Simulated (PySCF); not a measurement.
# singlet [PH2]+ at 3 levels

Aim: a comparison of 3 runs (BCCD(T)/6-31G*, CCSDT(Q)/6-31G*, QCISD(T)/6-31G*) of singlet [PH2]+. Input form: a Python script.

The calculation is run with PySCF 2.14.0.

4 further runs of the same task are left out: 4 set aside as unsound or not needed.

**1. The molecule**

[PH2]+: 3 atoms, total charge +1, spin state singlet. SMILES of the parent species: `[PH2]`. The coordinates come from a PBE0-D4/def2-TZVP relaxation. That shape belongs to the parent species and isn't relaxed for this state.

Bond lengths: P1–H2 1.424 Å, P1–H3 1.424 Å. Angles: H2–P1–H3 91.5°.

**2. A single-point energy at BCCD(T)/6-31G(d) (spherical functions) (run 1)**

Contents of run.py:

```python
from pyscf import gto, scf, cc
from pyscf.cc.bccd import bccd_kernel_

mol = gto.Mole()
mol.atom = 'P 0.525730 -0.309370 0.258210; H 0.114640 1.051490 0.176750; H -0.640370 -0.742120 -0.434970'
mol.basis = '6-31g*'
mol.charge = 1
mol.max_memory = 1860
mol.verbose = 4
mol.build()

mf = scf.RHF(mol)
mf.conv_tol = 1e-10
mf.kernel()
if not mf.converged:
    mf = mf.newton().run(mf.mo_coeff, mf.mo_occ)

mycc = cc.CCSD(mf, frozen=5).run()
mycc = bccd_kernel_(mycc, diis=True)
e_t = mycc.ccsd_t()
e_tot = mycc.e_tot + e_t
print('Final energy', e_tot)
```

On the command line:

```sh
$ OMP_NUM_THREADS=1 python run.py
```

Output:

```text
PySCF version 2.14.0

[INPUT] num. atoms = 3
[INPUT] num. electrons = 16
[INPUT] charge = 1
[INPUT] spin (= nelec alpha-beta = 2S) = 0
[INPUT] symmetry False subgroup None
[INPUT] Mole.unit = angstrom
[INPUT] Symbol           X                Y                Z      unit          X                Y                Z       unit  Magmom
[INPUT]  1 P      0.525730000000  -0.309370000000   0.258210000000 AA    0.993485715468  -0.584624571157   0.487946182624 Bohr   0.0
[INPUT]  2 H      0.114640000000   1.051490000000   0.176750000000 AA    0.216638202920   1.987028122719   0.334009092517 Bohr   0.0
[INPUT]  3 H     -0.640370000000  -0.742120000000  -0.434970000000 AA   -1.210123918388  -1.402403551562  -0.821974172402 Bohr   0.0

[... 42 lines left out ...]
converged SCF energy = -341.504491765349
[... 12 lines left out ...]
Init t2, MP2 energy = -341.584145338675  E_corr(MP2) -0.0796535733255815
[... 10 lines left out ...]
CCSD converged
[... 23 lines left out ...]
CCSD converged
[... 22 lines left out ...]
CCSD converged
[... 3 lines left out ...]
******** <class 'pyscf.cc.ccsd.CCSD'> ********
CC2 = 0
CCSD nocc = 3, nmo = 17
frozen orbitals 5
max_cycle = 50
direct = 0
conv_tol = 1e-07
conv_tol_normt = 1e-05
diis_space = 6
diis_start_cycle = 0
diis_start_energy_diff = 1e+09
Init E_corr(CCSD) = -0.10843770374057
cycle = 1  E_corr(CCSD) = -0.10844241402356  dE = -4.71028299e-06  norm(t1,t2) = 0.000167846
cycle = 2  E_corr(CCSD) = -0.108440945668273  dE = 1.46835529e-06  norm(t1,t2) = 2.53487e-05
cycle = 3  E_corr(CCSD) = -0.108440580519949  dE = 3.65148324e-07  norm(t1,t2) = 8.37856e-06
cycle = 4  E_corr(CCSD) = -0.108440559584405  dE = 2.09355439e-08  norm(t1,t2) = 1.26348e-06
CCSD converged
E(CCSD) = -341.6114632736317  E_corr = -0.108440559584405
BCC iter:    2  E:    -341.611463273632  dE:    8.138e-07  |t1|:    3.857e-06
CCSD(T) correction = -0.00211771927886933
Final energy -341.61358099291056
```

It took 0.97 s on 1 thread of Arm Neoverse V1, shared host; peak memory 0.1 GiB.

**3. The energy at CCSDT(Q)/6-31G(d) (spherical functions) (run 2)**

Contents of run.py:

```python
from pyscf import gto, scf, cc

molecule = gto.M(
    atom='''
P        0.525730      -0.309370       0.258210
H        0.114640       1.051490       0.176750
H       -0.640370      -0.742120      -0.434970
''',
    charge=1,
    basis='6-31g*',
    verbose=3,
    max_memory=1860,
)

mf = scf.RHF(molecule)
mf.conv_tol = 1e-10
mf.kernel()
if not mf.converged:
    mf = mf.newton().run(mf.mo_coeff, mf.mo_occ)

mycc = cc.CCSDT(mf, frozen=5)
mycc.kernel()
e_bracket, e_q = mycc.ccsdt_q()
etot = mycc.e_tot + e_q
print('Final energy', etot)
```

On the command line:

```sh
$ OMP_NUM_THREADS=1 python run.py
```

Output:

```text
converged SCF energy = -341.504491765349
_make_eris_incore_RCCSDT

WARN: A large `blksize` is being used, which may cause large memory consumption
      for storing contraction intermediates. If memory is sufficient, consider using
      `pyscf.cc.rccsdt_highm.RCCSDT` instead.

WARN: A large `blksize_oovv` is being used, which may cause large memory consumption
      for storing contraction intermediates. If memory is sufficient, consider using
      `pyscf.cc.rccsdt_highm.RCCSDT` instead.

WARN: A large `blksize_oooo` is being used, which may cause large memory consumption
      for storing contraction intermediates. If memory is sufficient, consider using
      `pyscf.cc.rccsdt_highm.RCCSDT` instead.

RCCSDT converged
E(RCCSDT) = -341.6141476365077   E_corr = -0.1096558711583442
E_corr(same-spin) = -0.0101794659105023
E_corr(oppo-spin) = -0.0994764052478419
_make_eris_incore_RCCSDT
Final energy -341.6142253515186
```

Wall time 1.3 s (1 thread of Arm Neoverse V1, shared host); peak memory 0.11 GiB.

**4. The energy at QCISD(T)/6-31G(d) (spherical functions) (run 3)**

Contents of run.py:

```python
from pyscf import gto, scf, cc

mol = gto.M(
    atom=[
    ('P', (0.525730, -0.309370, 0.258210)),
    ('H', (0.114640, 1.051490, 0.176750)),
    ('H', (-0.640370, -0.742120, -0.434970)),
],
    charge=1,
    verbose=3,
    max_memory=1860,
    basis='6-31g*',
)

mf = scf.RHF(mol)
mf.conv_tol = 1e-10
mf.kernel()
if not mf.converged:
    mf = mf.newton().run(mf.mo_coeff, mf.mo_occ)

mycc = cc.QCISD(mf, frozen=5)
mycc.kernel()
e_t = mycc.qcisd_t()
energy = mycc.e_tot + e_t
print('E(%s) = %.9f' % ('QCISD(T)', energy))
```

On the command line:

```sh
$ OMP_NUM_THREADS=1 python run.py
```

Output:

```text
converged SCF energy = -341.504491765349
E(QCISD) = -341.6116135793992  E_corr = -0.1071218140498164
QCISD(T) correction = -0.00198923699765491
E(QCISD(T)) = -341.613602816
```

It took 0.78 s on 1 thread of Arm Neoverse V1, shared host; peak memory 0.1 GiB.

**5. The series**

```tsv
run	level	energy (Eh)	correlation energy (mEh)	(T) correction (mEh)	wall time
1	BCCD(T)/6-31G* (spherical functions)	-341.613581	-109.1	-2.12	0.97 s
2	CCSDT(Q)/6-31G* (spherical functions)	-341.614225	-109.7	–	1.3 s
3	QCISD(T)/6-31G* (spherical functions)	-341.613603	-109.1	-1.99	0.78 s
```

**6. Results**

```
                                          quantity          value
                               run 3: total energy  -341.61360 Eh
        run 3: HOMO energy (Hartree–Fock orbitals)      -19.85 eV
        run 3: LUMO energy (Hartree–Fock orbitals)       -8.55 eV
      run 3: HOMO–LUMO gap (Hartree–Fock orbitals)       11.30 eV
run 3: correlation energy (5 core orbitals frozen)     -109.1 mEh
                             run 3: (T) correction      -1.99 mEh
                              run 3: T1 diagnostic          0.013
```

All runs together took 3 s, the longest 1.3 s.
